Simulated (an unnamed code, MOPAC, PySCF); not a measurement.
Molecule: chloroform, CHCl$_{3}$, charge 0, multiplicity 1. SMILES: ClC(Cl)Cl
Geometry: optimised at B3LYP-D3(BJ)/def2-TZVP (unnamed code).

PM7 beside other levels, property by property. Conventions: UHF or UKS for open shells; frozen cores in correlated levels; spin-orbit terms left out; dispersion terms only where a functional's name holds one; PM7 with its own dispersion and hydrogen-bond terms; LANL2DZ with its own core potentials from Na on; non-relativistic. CBS marks a two-point X^-3 extrapolation of the correlation energy; Hartree-Fock from the larger set. The bracket is a focal-point correction in the basis named. First-principles rows: single points at B3LYP-D3(BJ) geometries (unnamed code), with unscaled harmonic terms from B3LYP/6-31G* (unnamed code) at its own minima, enthalpies of formation by atomisation with measured atoms. Semi-empirical rows: MOPAC heats of formation at their own minima for 298 K, the proton's as measured; dipoles at the shared geometry. Sets without +, aug- or the D of def2-TZVPD hold no diffuse functions, which anions need.

Measured values: Active Thermochemical Tables 1.112 (ions: stationary electron), as tabulated in the package chemicals; NIST CCCBDB, as tabulated in the package chemicals; they hold spin-orbit and core effects, anharmonicity. Coupled cluster (unnamed code) is a level with limits of its own, used here on species with T1 under 0.025 (0.045 for open shells) and stable references: (a) RI-MP2/CBS(aug-cc-pV(T+d)Z,aug-cc-pV(Q+d)Z)+[CCSD(T)-MP2]/aug-cc-pV(T+d)Z; (b) RI-MP2/CBS(cc-pV(T+d)Z,cc-pV(Q+d)Z)+[CCSD(T)-MP2]/cc-pV(T+d)Z.

```json
[
 {"property": "enthalpy of formation at 298 K (kcal/mol)", "PM7 (MOPAC)": "-19.9", "PM3 (MOPAC)": "-20.9", "BP86/def2-SVP (PySCF)": "-35.6", "B3LYP/LANL2DZ (unnamed code)": "31.0", "to compare with": "-24.7 measured"},
 {"property": "deprotonation enthalpy (C-H bond) at 298 K, to Cl[C-](Cl)Cl + H+ (kcal/mol)", "PM7 (MOPAC)": "316.0", "PM3 (MOPAC)": "351.4", "BP86/def2-SVP (PySCF)": "366.6", "B3LYP/LANL2DZ (unnamed code)": "351.4", "to compare with": "359.4 coupled cluster (a)"},
 {"property": "C-H bond dissociation enthalpy at 298 K, to Cl[C](Cl)Cl + H atom (kcal/mol)", "PM7 (MOPAC)": "81.8", "PM3 (MOPAC)": "71.6", "BP86/def2-SVP (PySCF)": "88.9", "B3LYP/LANL2DZ (unnamed code)": "100.9", "to compare with": "94.3 coupled cluster (b)"},
 {"property": "size of the dipole moment (D)", "PM7 (MOPAC)": "1.41", "PM3 (MOPAC)": "0.89", "BP86/def2-SVP (PySCF)": "1.11", "B3LYP/LANL2DZ (unnamed code)": "1.41", "to compare with": "1.01 measured"},
 {"property": "C-Cl bond dissociation enthalpy at 298 K, to Cl[CH]Cl + Cl atom (kcal/mol)", "PM7 (MOPAC)": "62.5", "PM3 (MOPAC)": "57.7", "BP86/def2-SVP (PySCF)": "72.3", "B3LYP/LANL2DZ (unnamed code)": "61.1", "to compare with": "75.5 coupled cluster (a)"}
]
```

As the rows show:
- enthalpy of formation at 298 K: PM7 lies 4.8 kcal/mol above the measured value.
- deprotonation enthalpy (C-H bond) at 298 K, to Cl[C-](Cl)Cl + H+: PM7 lies 43.4 kcal/mol below coupled cluster.
- C-H bond dissociation enthalpy at 298 K, to Cl[C](Cl)Cl + H atom: PM7 lies 12.5 kcal/mol below coupled cluster.
- size of the dipole moment: PM7 lies 0.40 D above the measured value.
- C-Cl bond dissociation enthalpy at 298 K, to Cl[CH]Cl + Cl atom: PM7 lies 13.0 kcal/mol below coupled cluster.

The properties are those with a value to compare with, at most eight drawn at random. No case is left out for the size of its miss. Left out are saddle points of the reference geometry, anions that the best level run finds unbound, excited spin states, species near biochemistry, 298 K rows of species without real B3LYP wavenumbers, cases with under five habitual levels, runs that failed or that the program found above a lower state of the same kind, table entries that another table contradicts, and a share of species set aside by lot.
